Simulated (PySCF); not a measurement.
An unknown gives this computed stick spectrum. Level of theory: PySCF, TDDFT CAM-B3LYP/def2-SVPD, vertical, gas phase, core orbitals frozen in the response. Geometries: GFN2-xTB, one conformer each.

| state | E (eV) | f |
| --- | --- | --- |
| S1 | 5.43 | 0.0006 |
| S2 | 6.25 | 0.033 |
| S3 | 6.48 | 0.012 |
| S4 | 6.70 | 0.029 |
| S5 | 7.27 | 0.0063 |
| S6 | 7.48 | 0.011 |
| S7 | 7.82 | 0.017 |
| S8 | 7.99 | 0.097 |

Question: Which structure fits?
A. `CC1(C)CS1`
B. `S(C)C1CC1`
C. `COC(C)=S`

Answer: B. Its S1, at 5.43 eV, is the highest among the candidates; the nearest of the others has S1 at 4.81 eV. S1 is HOMO→LUMO (62%), HOMO→LUMO+1 (13%), HOMO→LUMO+4 (9%). Löwdin shares by element: HOMO sulfur 68%, carbon 24% or more; LUMO sulfur 48%, hydrogen 14% or more, carbon 13% or more (atoms not listed hold the other 26%). At the same level the other candidates give, for their lowest levels:
- `CC1(C)CS1`: 4.81 eV (f 0.000); 6.18 eV (f 0.032); 6.40 eV (f 0.019); 7.06 eV (f 0.061); 7.19 eV (f 0.000); T1 4.41 eV; HOMO -7.77, LUMO 1.02 eV
- `COC(C)=S`: 3.42 eV (f 0.000); 5.68 eV (f 0.177); 6.26 eV (f 0.072); 6.68 eV (f 0.014); 6.75 eV (f 0.001); T1 3.07 eV; HOMO -7.86, LUMO -0.20 eV

Conformer computed: `[CH3:1][S:2][CH:3]1[CH2:4][CH2:5]1`: C1–S2–C3–C4 -148°.
Triplets come from the Tamm–Dancoff approximation.

Run times: 3 timed runs behind this (TDDFT CAM-B3LYP/def2-SVPD; inputs of 11 to 13 atoms) took 19 to 29 s of wall time each, on one thread (processor not recorded).
